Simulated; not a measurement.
# Which is lower?

Two relaxed structures of C$_{2}$H$_{3}$OS (charge +1), closed shell (PBE0-D4/def2-TZVP; forces vanish, vibrations not checked).

A:

C1  (-0.773, 1.179, -0.334)
C2  (0.157, 0.572, 0.101)
O3  (1.223, -0.072, 0.554)
S4  (0.901, -1.514, 1.245)
H5  (-1.596, 1.739, -0.720)
H6  (2.140, -1.689, 1.772)
H7  (1.141, -2.347, 0.191)
(Å)

B:

```xyz
7
angstrom
C 0.5314 -0.5779 0.3699
C 0.0791 0.5284 0.1113
O -0.9659 1.1842 -0.4898
S 1.2860 -1.9094 0.9705
H -1.0266 2.1399 -0.2970
H -1.8345 0.7301 -0.5292
H 2.0131 -2.1808 -0.1355
```

Computed with an electronic-structure code (basis: def2-TZVPP); correlated methods freeze the cores. B3LYP uses VWN-RPA correlation.

Problem. Which structure is lower at CCSD(T), and by how much? (Judge from chemistry; the value comes from the calculation.)

Solution. Computed: B, by 0.536 eV (electronic energy, against the other). By their contacts, A is C₂H₃OS ([CH][C][O][SH2]), total charge +1 and B is C₂H₃OS ([OH2][C][C][SH]), total charge +1.

All methods give the same order:

```tsv
method	E(B) − E(A) (eV)
PBE-D4	-0.611
r2SCAN-D4	-0.605
PBE0-D4	-0.607
B3LYP-D4	-0.516
wB97M-V	-0.510
HF	-0.321
MP2	-0.529
CCSD	-0.489
CCSD(T)	-0.536
```

The T1 diagnostic stays at or below 0.019. The restricted Hartree–Fock reference is unstable towards an unrestricted one at one or more of these structures.

Labels in which every atom is bracketed show which atoms are joined, not bond orders.

For scale, one of the runs: CCSD(T)/def2-TZVPP, 177 basis functions, launched by `dft run in.yaml --threads 2 --pin off --events-out ev --progress --plain --max-ram 4352MiB`. Time: 31 s of wall clock on 2 CPU threads of an Intel Xeon Platinum 8488C; the host was shared. Peak host memory: 1.6 GiB.
